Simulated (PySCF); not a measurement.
C6H2, SMILES C#CC#CC#C, point group D∞h.

Level: PBE0/pcSseg-1 in PySCF (density fitting, grid level 2); geometry and Hessian at that level, cubic constants and property derivatives from steps of ±0.6 along each species' dimensionless normal coordinates, second-order vibrational perturbation theory. The parent has the commonest isotopes.

Equilibrium geometry (Å):

| atom | x | y | z |
| --- | --- | --- | --- |
| C1 | 3.1491 | 0.1311 | -0.8007 |
| C2 | 1.9515 | 0.0830 | -0.6437 |
| C3 | 0.6072 | 0.0289 | -0.4675 |
| C4 | -0.5981 | -0.0195 | -0.3096 |
| C5 | -1.9424 | -0.0735 | -0.1334 |
| C6 | -3.1401 | -0.1217 | 0.0236 |
| H7 | 4.2062 | 0.1736 | -0.9392 |
| H8 | -4.1971 | -0.1642 | 0.1621 |

Question: Give the equilibrium and ground-state rotational constants (MHz) of parent; ²H at 7; ¹³C at 3; ¹³C at 1, ²H at 7.

Answer: 
| species | Be | B0 | harmonic ZPE (cm⁻¹) |
| --- | --- | --- | --- |
| parent | 1331.3 | 1332 | 10618 |
| ²H at 7 | 1271.5 | 1272.2 | 9985 |
| ¹³C at 3 | 1330.1 | 1330.7 | 10575 |
| ¹³C at 1, ²H at 7 | 1241.5 | 1242.2 | 9947 |

Question: And its quartic centrifugal distortion constants from the harmonic force field?

Answer: Linear top: D = 0.0249 kHz.

A mode lies under 250 cm⁻¹, where this perturbation treatment is rough.

Timing: the PySCF run behind this (8 atoms in its input) needed 19 min of wall time on one thread of Arm Neoverse V2, with a peak memory of 0.57 GiB. The host was shared with other jobs, which can slow a run.
